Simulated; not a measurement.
Two isomers of C3H8O2: A = `CCC(O)O`, B = `COCCO`.

Computed with an electronic-structure code on PBE0-D4/def2-TZVP structures; ΔE is electronic, products minus reactants. CBS: MP2 limit from def2 TZ/QZ plus the TZ coupled-cluster correction, frozen cores. Functionals use def2-TZVPP. B3LYP here is the variant with VWN-RPA as its local correlation; programs differ in this. One conformer a species, not always the lowest.

Problem. Which isomer does CCSD(T)/CBS put lower? Give the gap. (Best estimate.)

Solution. The program gave: A, by 20.6 kcal/mol.

Problem. Give E(B) − E(A) in kcal/mol with CCSD/def2-TZVPP, MP2/def2-TZVPP, B2PLYP, r2SCAN-D4, PBE-D4, B3LYP-D4, HF/def2-TZVPP. (Estimate.)

Solution. Computed: CCSD/def2-TZVPP 20.0, MP2/def2-TZVPP 21.4, B2PLYP 19.2, r2SCAN-D4 20.3, PBE-D4 19.6, B3LYP-D4 18.4, HF/def2-TZVPP 17.6. None reverses the order clearly.

Largest T1 diagnostic: 0.010.

In def2-TZVPP, CCSD(T) changes the Hartree–Fock value by +2.6 kcal/mol (the triples alone add +0.3 kcal/mol) and MP2 changes it by +3.8 kcal/mol.

Wall-clock times of runs on species here: CCSD(T)/def2-TZVPP single point (2 runs), 14 s to 4 min each. They ran on 2 to 4 threads of AMD EPYC 7R13 or Arm Neoverse V1, plus one NVIDIA H100 GPU for one of the runs. Shared hosts and GPUs; development build.
